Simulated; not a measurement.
Results of PBE (plane waves, PAW) for rutile TiO₂.

A relaxed, unreconstructed slab of the (110) face has 24 atoms, two equal faces of 19.463 Å² each and an energy of -29108.5053 eV. A bulk cell of 12 atoms with the same orientation and in-plane k mesh has -14554.6541 eV. Energies are extrapolated to zero smearing.

Run with plane-wave cutoff 500 eV, 10×4×1 k mesh (along the axes of the cell as run), gaussian smearing 0.02 eV, scalar-relativistic PAW data made under PBE.

Worked out: γ = (E_slab − N E_bulk per atom)/2A = [-29108.5053 − 24 × (-14554.6541/12)]/(2 × 19.463) = 0.0206 eV/Å². With 16.022 J/m² per eV/Å² this is 0.33 J/m², or 0.40 eV per surface cell and face.
